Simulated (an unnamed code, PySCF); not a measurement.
Reaction (SMILES): [CH2]O -> C[O]
Structures are relaxed separately at B3LYP-D3(BJ)/def2-TZVP in the unnamed code, one conformer each, not searched for the lowest.

Wanted: isomerisation energy (enthalpy at 298 K, with B3LYP-D3(BJ) rigid-rotor harmonic-oscillator terms from PySCF), in kcal/mol. Cores are frozen in the correlated levels unless marked. Open shells are spin-unrestricted. No spin-orbit coupling. Non-relativistic. Basis-set limits of correlation are two-point, X^-3; Hartree-Fock from the larger set. [CCSD(T)-MP2]/basis is that difference in the basis named.

From measured enthalpies of formation at 298 K: 7.9 kcal/mol ([CH2]O -3.8, ATcT 1.112; C[O] 4.1, G2/97 table). It holds spin-orbit effects, and any other conformers, which the calculations lack, and core correlation, which the frozen-core levels lack. This is an older compilation, not checked against later work.

```
level                                                                 program  isomerisation energy (kcal/mol)  error against measurement
-------------------------------------------------------------  --------------  -------------------------------  -------------------------
TPSS-D3(BJ)/def2-TZVPD                                          PySCF + dftd3                              4.6                       -3.3
BHLYP-D4/def2-TZVPD                                           unnamed + dftd4                              3.5                       -4.4
TPSSh-D4/def2-TZVPD                                             PySCF + dftd4                              4.5                       -3.4
M06-2X/def2-TZVPD                                                       PySCF                              7.5                       -0.4
LC-wPBE/def2-TZVPD                                                    unnamed                              8.2                        0.3
MP2/cc-pVTZ                                                           unnamed                             12.5                        4.6
RI-MP2/CBS(aug-cc-pVTZ,aug-cc-pVQZ)+[CCSD(T)-MP2]/aug-cc-pVTZ         unnamed                              8.9                        1.0
```
